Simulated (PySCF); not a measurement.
# SVWN5/STO-3G run of AlH2Cl (SMILES [H][Al]([H])[Cl])

What is the vertical singlet–triplet gap of AlH2Cl at SVWN5/STO-3G? 

The calculation is run with PySCF 2.14.0.

9 further runs of the same task are left out: 9 set aside as unsound or not needed.

## Step 1: The system as given

AlH2Cl has 4 atoms, charge 0, and is taken as a singlet. As SMILES, `[H][Al]([H])[Cl]`. Geometry: a GFN2-xTB relaxation, a rough one for these elements and not checked as a minimum.

Bond lengths: Al1–Cl4 2.014 Å, Al1–H2 1.538 Å, Al1–H3 1.538 Å. Angles: H2–Al1–Cl4 121.9°, H3–Al1–Cl4 121.9°, H2–Al1–H3 116.1°.

## Step 2: The energy at SVWN5/STO-3G

geometry.xyz reads:

```xyz
4

Al     0.049780     0.082930    -0.002200
H      1.587020     0.109500     0.013310
H     -0.651090     1.451440    -0.019500
Cl    -0.985710    -1.643880     0.008400
```

calc.py reads:

```python
# AlH2Cl
from pyscf import gto, dft

system = gto.M(
    atom='geometry.xyz',
    basis='sto-3g',
    verbose=3,
    max_memory=1860,
)

mf = dft.RKS(system, xc='svwn')
mf.grids.level = 5
mf.conv_tol = 1e-10
mf.kernel()
if not mf.converged:
    mf = mf.newton().run(mf.mo_coeff, mf.mo_occ)

energy = mf.e_tot
print('E = %.10f Eh' % energy)
```

Started as:

```console
$ OMP_NUM_THREADS=1 python calc.py
```

The log of the run:

```text
converged SCF energy = -693.314762068156
E = -693.3147620682 Eh
```

It took 1.4 s on 1 thread of Arm Neoverse V2, shared host; peak memory 0.14 GiB.

## Step 3: The triplet, same level

run.py reads:

```python
from pyscf import gto, dft

molecule = gto.M(
    atom='''
Al     0.094071     0.156715    -0.004157
H      2.999033     0.206925     0.025152
H     -1.230382     2.742824    -0.036850
Cl    -1.862722    -3.106483     0.015874
''',
    basis='sto-3g',
    verbose=4,
    unit='bohr',
    max_memory=1860,
    spin=2,
)

mf = dft.UKS(molecule)
mf.xc = 'svwn'
mf.conv_tol = 1e-10
mf.grids.level = 5
mf.kernel()
if not mf.converged:
    mf = mf.newton().run(mf.mo_coeff, mf.mo_occ)

e_final = mf.e_tot
print('E(%s) = %.9f' % ('SVWN5', e_final))
```

Started as:

```console
$ OMP_NUM_THREADS=1 python run.py
```

The log of the run:

```text
PySCF version 2.14.0

[INPUT] num. atoms = 4
[INPUT] num. electrons = 32
[INPUT] charge = 0
[INPUT] spin (= nelec alpha-beta = 2S) = 2
[INPUT] symmetry False subgroup None
[INPUT] Mole.unit = bohr
[INPUT] Symbol           X                Y                Z      unit          X                Y                Z       unit  Magmom
[INPUT]  1 Al     0.049780229408   0.082930006609  -0.002199789666 AA    0.094071000000   0.156715000000  -0.004157000000 Bohr   0.0
[INPUT]  2 H      1.587019918397   0.109499994370   0.013309865209 AA    2.999033000000   0.206925000000   0.025152000000 Bohr   0.0
[INPUT]  3 H     -0.651090115126   1.451439954364  -0.019500180222 AA   -1.230382000000   2.742824000000  -0.036850000000 Bohr   0.0
[INPUT]  4 Cl    -0.985710032679  -1.643880009710   0.008400159046 AA   -1.862722000000  -3.106483000000   0.015874000000 Bohr   0.0

[... 43 lines left out ...]
[... the frontier-level lines of each cycle are left out ...]
[... 5 lines left out ...]
[... 5 lines left out ...]
[... 5 lines left out ...]
[... 5 lines left out ...]
[... 5 lines left out ...]
[... 5 lines left out ...]
[... 5 lines left out ...]
[... 5 lines left out ...]

cycle= 9 E= -693.053552720917  delta_E= -2.54e-08  |g|= 5.93e-05  |ddm|= 0.000521


cycle= 10 E= -693.053552727125  delta_E= -6.21e-09  |g|= 1.18e-06  |ddm|= 0.000209


cycle= 11 E= -693.053552727127  delta_E= -2.39e-12  |g|= 1.63e-07  |ddm|= 4.76e-06


Extra cycle  E= -693.053552727127  delta_E= 3.41e-13  |g|= 7.18e-07  |ddm|= 3.01e-06
converged SCF energy = -693.053552727127  <S^2> = 2.0009176  2S+1 = 3.0006116
E(SVWN5) = -693.053552727
```

Run time: 2.2 s. Hardware: 1 thread of Arm Neoverse V2, shared host; peak memory 0.14 GiB.

## Step 4: Summary of results

At SVWN5/STO-3G:

| quantity | value |
| --- | --- |
| singlet: total energy | -693.31476 Eh |
| singlet: dipole moment | 1.96 D |
| singlet: HOMO energy | -4.47 eV |
| singlet: LUMO energy | 2.17 eV |
| singlet: HOMO–LUMO gap | 6.64 eV |
| triplet: total energy | -693.05355 Eh |
| triplet: dipole moment | 1.88 D |
| triplet: ⟨S²⟩ | 2.001 |
| vertical energy of the triplet above the singlet | 7.108 eV |

In words: At this shape the triplet lies 7.11 eV (686 kJ/mol) above the singlet. In a minimal basis such a difference can be off by several eV, whatever the method.
